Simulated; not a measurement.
C2H2FNO (`N#COCF`), relaxed with RKS PBE0-D4/def2-TZVP from a GFN2-xTB geometry. The force threshold is 0.005 eV/Å; the program also tests the step.

Charge 0, multiplicity 1.

Start:

```xyz
7

N    -1.475    1.195   -1.703
C    -0.563    0.768   -1.162
O     0.483    0.309   -0.594
C     0.336   -0.408    0.609
F     1.574   -0.752    1.000
H    -0.244   -1.332    0.454
H    -0.111    0.219    1.396
```

| step | energy (eV) | largest force (eV/Å) | largest move (Å) |
| --- | --- | --- | --- |
| 1 | -8353.2931 | 1.091 | 0.000 |
| 2 | -8353.3209 | 0.615 | 0.022 |
| 3 | -8353.3301 | 0.144 | 0.020 |
| 4 | -8353.3322 | 0.090 | 0.021 |
| 5 | -8353.3327 | 0.043 | 0.009 |
| 6 | -8353.3328 | 0.058 | 0.011 |
| 7 | -8353.3329 | 0.002 | 0.001 |

End:

```xyz
7

N    -1.502    1.159   -1.642
C    -0.543    0.755   -1.144
O     0.537    0.314   -0.608
C     0.337   -0.412    0.615
F     1.560   -0.765    1.022
H    -0.262   -1.302    0.408
H    -0.128    0.250    1.350
```

Run time 17 s (2 threads of an AMD EPYC 7R13 on a shared host); peak host memory 0.32 GiB.
